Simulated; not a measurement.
# Nudged elastic band run: C$_{2}$H$_{4}$ClNO

Input file:

```yaml
crystal:
  periodic: [false, false, false]
  atoms:
    - { symbol: "N", position_ang: [0.812856, 0.94863, 0.003952] }
    - { symbol: C, position_ang: [0.320598, -0.295728, -0.397979] }
    - { symbol: Cl, position_ang: [1.271687, -1.294199, -1.673937] }
    - { symbol: C, position_ang: [-0.822679, -0.821854, 0.095636] }
    - { symbol: O, position_ang: [-1.593213, -0.156465, 1.042642] }
    - { symbol: H, position_ang: [0.790413, 1.701755, -0.687639] }
    - { symbol: H, position_ang: [1.673857, 0.950509, 0.555894] }
    - { symbol: H, position_ang: [-1.235721, -1.785219, -0.191128] }
    - { symbol: H, position_ang: [-1.1295, 0.706372, 1.23546] }
basis:
  gaussian: { orbitals: "6-31G" }
hamiltonian:
  xc: revpbe
  dispersion: d4
neb:
  order_check: false
  images: 5
  f_tol: 0.03
  max_iterations: 60
  final_atoms:
    - { symbol: "N", position_ang: [1.10267928, 1.14896686, -0.07828643] }
    - { symbol: C, position_ang: [0.27198155, 0.06718117, -0.14290116] }
    - { symbol: Cl, position_ang: [0.75148906, -1.3905537, -1.36800239] }
    - { symbol: C, position_ang: [-0.87554905, -0.16410639, 0.53161926] }
    - { symbol: O, position_ang: [-1.69076003, -1.27329734, 0.43619832] }
    - { symbol: H, position_ang: [1.09387968, 1.8338653, -0.833114] }
    - { symbol: H, position_ang: [1.98961431, 1.07142308, 0.41796513] }
    - { symbol: H, position_ang: [-1.25280391, 0.56850103, 1.24509746] }
    - { symbol: H, position_ang: [-1.30223289, -1.90817901, -0.22567518] }
  initial_path:
    images:
      - { positions_ang: [[0.812856, 0.94863, 0.003952], [0.320598, -0.295728, -0.397979], [1.271687, -1.294199, -1.673937], [-0.822679, -0.821854, 0.095636], [-1.593213, -0.156465, 1.042642], [0.790413, 1.701755, -0.687639], [1.673857, 0.950509, 0.555894], [-1.235721, -1.785219, -0.191128], [-1.1295, 0.706372, 1.23546]] }
      - { positions_ang: [[0.98774285, 0.80642715, 0.06794214], [0.33293379, -0.29513099, -0.36029745], [1.05943271, -1.07900882, -1.75842603], [-0.75952265, -0.80639798, 0.17111694], [-1.69656041, -0.16792392, 0.83883972], [0.81548258, 1.57635568, -0.20084761], [1.74126737, 0.9544107, 0.19047851], [-1.04759767, -1.76985884, 0.15135907], [-1.34488057, 0.73492802, 0.88273571]] }
      - { positions_ang: [[1.16262971, 0.6642243, 0.13193228], [0.34526958, -0.29453398, -0.32261591], [0.84717841, -0.86381864, -1.84291505], [-0.6963663, -0.79094196, 0.24659789], [-1.79990783, -0.17938284, 0.63503744], [0.84055216, 1.45095636, 0.28594377], [1.80867773, 0.95831241, -0.17493698], [-0.85947434, -1.75449868, 0.49384615], [-1.56026114, 0.76348403, 0.53001142]] }
      - { positions_ang: [[1.33751656, 0.52202146, 0.19592241], [0.35760537, -0.29393696, -0.28493436], [0.63492412, -0.64862846, -1.92740408], [-0.63320994, -0.77548594, 0.32207883], [-1.90325524, -0.19084176, 0.43123516], [0.86562175, 1.32555703, 0.77273516], [1.8760881, 0.96221411, -0.54035248], [-0.67135101, -1.73913852, 0.83633322], [-1.77564171, 0.79204005, 0.17728714]] }
      - { positions_ang: [[1.25923747, 0.73100326, 0.10451947], [0.3290641, -0.17356425, -0.23758996], [0.6737791, -0.89593687, -1.74093685], [-0.71398964, -0.57169276, 0.39192564], [-1.8324235, -0.55166029, 0.43288954], [0.94170772, 1.49499312, 0.23745211], [1.91393017, 0.9986171, -0.22091328], [-0.86516864, -0.96992533, 0.97258797], [-1.61783877, -0.10803297, 0.04296636]] }
      - { positions_ang: [[1.18095837, 0.93998506, 0.01311652], [0.30052282, -0.05319154, -0.19024556], [0.71263408, -1.14324529, -1.55446962], [-0.79476934, -0.36789958, 0.46177245], [-1.76159176, -0.91247881, 0.43454393], [1.0177937, 1.66442921, -0.29783095], [1.95177224, 1.03502009, 0.09852593], [-1.05898628, -0.20071215, 1.10884271], [-1.46003583, -1.00810599, -0.09135441]] }
      - { positions_ang: [[1.10267928, 1.14896686, -0.07828643], [0.27198155, 0.06718117, -0.14290116], [0.75148906, -1.3905537, -1.36800239], [-0.87554905, -0.16410639, 0.53161926], [-1.69076003, -1.27329734, 0.43619832], [1.09387968, 1.8338653, -0.833114], [1.98961431, 1.07142308, 0.41796513], [-1.25280391, 0.56850103, 1.24509746], [-1.30223289, -1.90817901, -0.22567518]] }
```

Command:

```bash
$ dft run input.yaml --threads 1 --pin off --max-ram 2048MiB --backend cpu --events-out ev --progress --plain --runs-dir out
```

Output, in part (warnings, iteration lines, the closing report on the highest movable image, with atoms numbered from 0):

```
NEB end point (image 0): max|allowed force component| = 9.935e-3 eV/Å (the criterion of neb.relax_end_points is 1.000e-2)
NEB end point (image 6): max|allowed force component| = 5.247e-3 eV/Å (the criterion of neb.relax_end_points is 1.000e-2)
NEB iter   1: max|band force component| = 7.107e1 eV/Å  barrier→ = 29.9480 eV  barrier← = 30.0009 eV  Δτ_max = 0.1982 Å  (243 SCF iters)
NEB iter   2: max|band force component| = 2.776e1 eV/Å  barrier→ = 16.9862 eV  barrier← = 17.0391 eV  Δτ_max = 0.1960 Å  (205 SCF iters)
NEB iter   3: max|band force component| = 1.281e1 eV/Å  barrier→ = 8.8025 eV  barrier← = 8.8554 eV  Δτ_max = 0.1949 Å  (197 SCF iters)
NEB iter   4: max|band force component| = 5.795e0 eV/Å  barrier→ = 4.2941 eV  barrier← = 4.3470 eV  Δτ_max = 0.1962 Å  (191 SCF iters)
NEB iter   5: max|band force component| = 2.382e0 eV/Å  barrier→ = 2.4638 eV  barrier← = 2.5167 eV  Δτ_max = 0.1969 Å  (158 SCF iters)
NEB iter   6: max|band force component| = 2.726e0 eV/Å  barrier→ = 1.8759 eV  barrier← = 1.9288 eV  Δτ_max = 0.0976 Å  (149 SCF iters)
NEB iter   7: max|band force component| = 2.221e0 eV/Å  barrier→ = 1.6990 eV  barrier← = 1.7519 eV  Δτ_max = 0.0975 Å  (143 SCF iters)
NEB iter   8: max|band force component| = 8.221e-1 eV/Å  barrier→ = 1.6155 eV  barrier← = 1.6684 eV  Δτ_max = 0.1036 Å  (141 SCF iters)
NEB iter   9: max|band force component| = 5.267e-1 eV/Å  barrier→ = 1.6289 eV  barrier← = 1.6818 eV  CI = image 4  Δτ_max = 0.2000 Å  (146 SCF iters)
NEB iter  10: max|band force component| = 8.514e-1 eV/Å  barrier→ = 1.9947 eV  barrier← = 2.0477 eV  CI = image 4  Δτ_max = 0.0994 Å  (148 SCF iters)
NEB iter  11: max|band force component| = 7.866e-1 eV/Å  barrier→ = 2.0247 eV  barrier← = 2.0776 eV  CI = image 4  Δτ_max = 0.0988 Å  (150 SCF iters)
NEB iter  12: max|band force component| = 6.531e-1 eV/Å  barrier→ = 1.9189 eV  barrier← = 1.9718 eV  CI = image 4  Δτ_max = 0.0991 Å  (143 SCF iters)
NEB iter  13: max|band force component| = 6.116e-1 eV/Å  barrier→ = 1.8826 eV  barrier← = 1.9356 eV  CI = image 4  Δτ_max = 0.0993 Å  (146 SCF iters)
NEB iter  14: max|band force component| = 6.477e-1 eV/Å  barrier→ = 1.8688 eV  barrier← = 1.9217 eV  CI = image 4  Δτ_max = 0.0767 Å  (144 SCF iters)
NEB iter  15: max|band force component| = 5.210e-1 eV/Å  barrier→ = 1.8612 eV  barrier← = 1.9141 eV  CI = image 4  Δτ_max = 0.1001 Å  (142 SCF iters)
NEB iter  16: max|band force component| = 2.385e-1 eV/Å  barrier→ = 1.8530 eV  barrier← = 1.9059 eV  CI = image 4  Δτ_max = 0.1000 Å  (147 SCF iters)
NEB iter  17: max|band force component| = 6.129e-1 eV/Å  barrier→ = 1.8630 eV  barrier← = 1.9159 eV  CI = image 4  Δτ_max = 0.0500 Å  (139 SCF iters)
NEB iter  18: max|band force component| = 3.185e-1 eV/Å  barrier→ = 1.8491 eV  barrier← = 1.9020 eV  CI = image 4  Δτ_max = 0.0998 Å  (139 SCF iters)
NEB iter  19: max|band force component| = 9.066e-2 eV/Å  barrier→ = 1.8459 eV  barrier← = 1.8988 eV  CI = image 4  Δτ_max = 0.1970 Å  (130 SCF iters)
NEB iter  20: max|band force component| = 1.164e-1 eV/Å  barrier→ = 1.8455 eV  barrier← = 1.8984 eV  CI = image 4  Δτ_max = 0.1948 Å  (136 SCF iters)
NEB iter  21: max|band force component| = 1.427e-1 eV/Å  barrier→ = 1.8449 eV  barrier← = 1.8979 eV  CI = image 4  Δτ_max = 0.0984 Å  (138 SCF iters)
NEB iter  22: max|band force component| = 1.172e-1 eV/Å  barrier→ = 1.8446 eV  barrier← = 1.8975 eV  CI = image 4  Δτ_max = 0.0982 Å  (139 SCF iters)
NEB iter  23: max|band force component| = 1.387e-1 eV/Å  barrier→ = 1.8444 eV  barrier← = 1.8973 eV  CI = image 4  Δτ_max = 0.0502 Å  (130 SCF iters)
NEB iter  24: max|band force component| = 2.539e-1 eV/Å  barrier→ = 1.8443 eV  barrier← = 1.8972 eV  CI = image 4  Δτ_max = 0.0249 Å  (134 SCF iters)
NEB iter  25: max|band force component| = 8.378e-2 eV/Å  barrier→ = 1.8446 eV  barrier← = 1.8975 eV  CI = image 4  Δτ_max = 0.0498 Å  (132 SCF iters)
NEB iter  26: max|band force component| = 9.119e-2 eV/Å  barrier→ = 1.8443 eV  barrier← = 1.8972 eV  CI = image 4  Δτ_max = 0.0248 Å  (131 SCF iters)
NEB iter  27: max|band force component| = 7.450e-2 eV/Å  barrier→ = 1.8443 eV  barrier← = 1.8972 eV  CI = image 4  Δτ_max = 0.0248 Å  (122 SCF iters)
NEB iter  28: max|band force component| = 5.362e-2 eV/Å  barrier→ = 1.8443 eV  barrier← = 1.8972 eV  CI = image 4  Δτ_max = 0.0493 Å  (122 SCF iters)
NEB iter  29: max|band force component| = 3.073e-2 eV/Å  barrier→ = 1.8443 eV  barrier← = 1.8972 eV  CI = image 4  Δτ_max = 0.0751 Å  (121 SCF iters)
NEB iter  30: max|band force component| = 4.756e-2 eV/Å  barrier→ = 1.8443 eV  barrier← = 1.8972 eV  CI = image 4  Δτ_max = 0.0334 Å  (116 SCF iters)
NEB iter  31: max|band force component| = 4.479e-2 eV/Å  barrier→ = 1.8443 eV  barrier← = 1.8972 eV  CI = image 4  Δτ_max = 0.0128 Å  (111 SCF iters)
NEB iter  32: max|band force component| = 1.893e-2 eV/Å  barrier→ = 1.8443 eV  barrier← = 1.8972 eV  CI = image 4  Δτ_max = 0.0000 Å  (291 SCF iters)
Total energy: -18190.32796783 eV, -668.4822229707 hartree
Atom 0 at     1.130054     0.886421    -0.023264 Å, force     0.000288     0.000605    -0.000188 eV/Å
Atom 1 at     0.298434    -0.108405     0.044390 Å, force    -0.000155    -0.000080     0.000008 eV/Å
Atom 2 at     1.389628    -1.091825    -2.018645 Å, force     0.000013    -0.000025     0.000038 eV/Å
Atom 3 at    -0.754797    -0.609076     0.723380 Å, force     0.000296    -0.000431     0.000210 eV/Å
Atom 4 at    -2.106833    -0.356187     0.412505 Å, force    -0.000133     0.000359    -0.000291 eV/Å
Atom 5 at     1.164224     1.643778     0.671166 Å, force    -0.000047    -0.000247     0.000016 eV/Å
Atom 6 at     1.794231     0.841440    -0.822578 Å, force    -0.000184    -0.000144     0.000126 eV/Å
Atom 7 at    -0.638894    -1.460302     1.393794 Å, force    -0.000073     0.000174    -0.000134 eV/Å
Atom 8 at    -2.187750     0.207956    -0.397847 Å, force    -0.000006    -0.000211     0.000215 eV/Å
Dipole moment:    -0.264603     1.142328     1.022491 e Å
```

The run converged. Neighbouring images differ by up to 1.4 eV, so the band resolves the path poorly. A vibrational analysis at the climbing image gives one clearly imaginary mode, 299i cm⁻¹: a first-order saddle point. Limits of this set-up: no polarisation functions.

Final band (atoms are numbered from 1 in the order of the input):

```tsv
image	path coordinate (Å)	energy (eV)	dihedral Cl3–C2–C4–O5 (°)
0	0.00	0.00	-180
1	1.72	0.27	-180
2	3.44	0.29	-176
3	5.17	0.40	-156
4	6.89	1.84	-86
5	8.50	0.58	-31
6	10.11	-0.05	0
```

Run time: 16 min on 1 thread of Intel(R) Xeon(R) Processor @ 2.50GHz (Skylake/Cascade Lake), with other jobs on the host, peak memory 0.12 GiB.
